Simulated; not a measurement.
Input (SVWN5/def2-TZVP):

Input:
```yaml
crystal:
  periodic: [false, false, false]
  atoms:
    - {symbol: C, position_ang: [-0.00541272, 0.00514807, 0.86088345]}
    - {symbol: C, position_ang: [-0.00020344, -0.64634739, -0.49579893]}
    - {symbol: C, position_ang: [0.00648613, 0.64037189, -0.50345144]}
    - {symbol: H, position_ang: [0.90225350, 0.00400638, 1.46236727]}
    - {symbol: H, position_ang: [-0.92057007, 0.01341463, 1.45085018]}
    - {symbol: H, position_ang: [-0.00162276, -1.57792247, -1.03216063]}
    - {symbol: H, position_ang: [0.01471952, 1.56546606, -1.05085530]}
basis:
  gaussian:
    orbitals: def2-TZVP
hamiltonian:
  xc: {name: SVWN5}
relax: {f_tol: 0.003, max_steps: 100}
```

End of the output:

```
mean field evaluation 32: about -3144.6795 eV, gradient 9.9e-3 eV
mean field -3144.67953292 eV, -115.5648412946 hartree, gradient 2.3e-5 eV, S^2 0.000000; 0 other end points of the search recorded, 0 dependent functions left out
the calculation of the forces begins
reference -3144.67956337 eV, -115.5648424134 hartree; 11, 11 occupied and 106, 106 virtual orbitals, 716 factors
relax step   3: F+E_penalty+E_count = -3144.67953292 eV  Δ(F+E_penalty+E_count) = -1.274e-3 eV  max|allowed force component| = 5.408e-2 eV/Å  Δτ_max = 0.0031 Å  (31 SCF iters, accepted)
these checks for a lower state are left out or cut short: starts, cluster_reference, orbital_swaps, neighbouring_geometries, increment
integrals: 0.03 GiB planned
716 factors; their error is unknown
mean field: 0.28 GiB planned
mean field -3144.67957742 eV, -115.5648429297 hartree, gradient 2.3e-5 eV, S^2 0.000000; 0 other end points of the search recorded, 0 dependent functions left out
the calculation of the forces begins
reference -3144.67960787 eV, -115.5648440488 hartree; 11, 11 occupied and 106, 106 virtual orbitals, 716 factors
relax step   4: F+E_penalty+E_count = -3144.67957742 eV  Δ(F+E_penalty+E_count) = -4.449e-5 eV  max|allowed force component| = 4.536e-2 eV/Å  Δτ_max = 0.0014 Å  (32 SCF iters, accepted)
these checks for a lower state are left out or cut short: starts, cluster_reference, orbital_swaps, neighbouring_geometries, increment
integrals: 0.03 GiB planned
716 factors; their error is unknown
mean field: 0.28 GiB planned
mean field -3144.67959445 eV, -115.5648435557 hartree, gradient 2.3e-5 eV, S^2 0.000000; 0 other end points of the search recorded, 0 dependent functions left out
the calculation of the forces begins
reference -3144.67962490 eV, -115.5648446747 hartree; 11, 11 occupied and 106, 106 virtual orbitals, 716 factors
relax step   5: F+E_penalty+E_count = -3144.67959445 eV  Δ(F+E_penalty+E_count) = -1.703e-5 eV  max|allowed force component| = 1.092e-2 eV/Å  Δτ_max = 0.0007 Å  (32 SCF iters, accepted)
these checks for a lower state are left out or cut short: starts, cluster_reference, orbital_swaps, neighbouring_geometries, increment
integrals: 0.03 GiB planned
716 factors; their error is unknown
mean field: 0.28 GiB planned
mean field -3144.67959593 eV, -115.5648436101 hartree, gradient 2.3e-5 eV, S^2 0.000000; 0 other end points of the search recorded, 0 dependent functions left out
the calculation of the forces begins
reference -3144.67962638 eV, -115.5648447290 hartree; 11, 11 occupied and 106, 106 virtual orbitals, 716 factors
relax step   6: F+E_penalty+E_count = -3144.67959593 eV  Δ(F+E_penalty+E_count) = -1.480e-6 eV  max|allowed force component| = 1.892e-3 eV/Å  Δτ_max = 0.0002 Å  (32 SCF iters, accepted)
integrals: 0.03 GiB planned
716 factors; their error is unknown
mean field: 0.28 GiB planned
mean field evaluation 64: about -3144.6796 eV, gradient 9.9e-3 eV
mean field -3144.67959593 eV, -115.5648436101 hartree, gradient 2.3e-5 eV, S^2 0.000000; 1 other end points of the search recorded, 0 dependent functions left out
the calculation of the forces begins
reference -3144.67962638 eV, -115.5648447290 hartree; 11, 11 occupied and 106, 106 virtual orbitals, 716 factors
Total energy: -3144.67962638 eV, -115.5648447290 hartree
Atom 0 at    -0.005373     0.005111     0.854636 Å, force     0.000010    -0.000009    -0.001583 eV/Å
Atom 1 at    -0.000241    -0.647903    -0.491176 Å, force     0.000007     0.001892     0.000428 eV/Å
Atom 2 at     0.006465     0.641983    -0.498848 Å, force    -0.000013    -0.001887     0.000451 eV/Å
Atom 3 at     0.911077     0.003965     1.463177 Å, force     0.000262     0.000000     0.000284 eV/Å
Atom 4 at    -0.929403     0.013465     1.451548 Å, force    -0.000265     0.000003     0.000280 eV/Å
Atom 5 at    -0.001666    -1.589051    -1.034338 Å, force     0.000002     0.000428     0.000067 eV/Å
Atom 6 at     0.014791     1.576568    -1.053165 Å, force    -0.000003    -0.000427     0.000073 eV/Å
Dipole moment:     0.000644    -0.000613    -0.102442 e Å
```
